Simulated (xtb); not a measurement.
C2H6O, charge +2, singlet, geometry from GFN2-xTB of the parent state (a state made from the parent by changing its charge).

Input for xtb:
```
$ xtb mol.xyz --gfn 2 --chrg 2 --uhf 0 --json

# file mol.xyz
9

C      0.00099851     1.16873097    -0.19848430
O     -0.01628759     0.00218327     0.58181294
C      0.00986179    -1.17018674    -0.18945932
H     -0.02161777     2.00849292     0.49284563
H      0.90959852     1.22471949    -0.81180039
H     -0.87229477     1.21777466    -0.86165763
H     -0.00640972    -2.00473598     0.50833112
H     -0.86301533    -1.23096373    -0.85220890
H      0.91887796    -1.22401890    -0.80235166
```

### Question
Estimate the partial charges in atom order that xtb with GFN2-xTB returns for this input.

### Answer
C1 -0.04, O2 0.17, C3 -0.04, H4 0.27, H5 0.34, H6 0.34, H7 0.27, H8 0.34, H9 0.34

### Question
What HOMO-LUMO gap does GFN2-xTB give?

### Answer
0.75 eV
